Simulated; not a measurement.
H₃OPSi, SMILES O1[SiH2]P1, a ladder of basis sets

Program: an electronic-structure code through its Python package.

The script reads `h3opsi.xyz`:
```text
6

O     0.72620   -0.89270    0.19680
Si   -0.39050    0.03610   -0.67990
P    -0.12640   -0.34420    1.47020
H    -1.18090   -0.85550   -1.47610
H     0.31880    1.18150   -1.31810
H     0.69480    0.81070    1.76090
```

Run as a notebook:

In [1]:
```python
import dft as az

h3opsi = az.Crystal.molecule_from_extxyz("h3opsi.xyz")
```

In [2]:
```python
job = h3opsi.calculation().correlation("mp2")
```

In [3]:
```python
energies = {}
for basis in ["cc-pVDZ", "cc-pVTZ"]:
    report = job.basis(gaussian=basis).run(threads=1).report
    size = report["n_frozen"] + report["n_occupied"][0] + report["n_virtual"][0]
    energies[basis] = (report["reference_energy_ev"] / 27.211386246, report["free_energy_ev"] / 27.211386246)
    print(f"{basis:14s} {size:4d} orbitals  reference {energies[basis][0]:14.6f} Ha  total {energies[basis][1]:14.6f} Ha")
```
```text
cc-pVDZ          65 orbitals  reference    -706.250445 Ha  total    -706.646754 Ha
cc-pVTZ         140 orbitals  reference    -706.325480 Ha  total    -706.828283 Ha
```

In [4]:
```python
small, large = (energies[b][1] - energies[b][0] for b in ("cc-pVDZ", "cc-pVTZ"))
limit = (3 ** 3 * large - 2 ** 3 * small) / (3 ** 3 - 2 ** 3)
print(f"correlation energy: {small:.6f} and {large:.6f} Ha, extrapolated {limit:.6f} Ha")
print(f"share caught by the larger set: {100 * large / limit:.1f} %")
```
```text
correlation energy: -0.396309 and -0.502803 Ha, extrapolated -0.547643 Ha
share caught by the larger set: 91.8 %
```

Against cc-pVDZ: cc-pVTZ -181.5 mHa. The last step alone is -181.53 mHa. From the first set to the last the time grows from 0.7 to 2.5 s.

The drop along the ladder measures the basis error, and is no property of the molecule. The geometry is a force-field or estimated start, not a minimum of this method, and the last set is no limit. Much of the fall in a total is atomic energy, which cancels in bond and reaction energies. Inner cores stay frozen, so this is valence correlation. For Al to Cl the sets with a tight d function, cc-pV(X+d)Z, are usual. An extrapolation from small basis sets is rough. Wall time of the script: 3.7 s on 1 thread of Arm Neoverse V1 (shared host), peak memory 0.27 GiB.
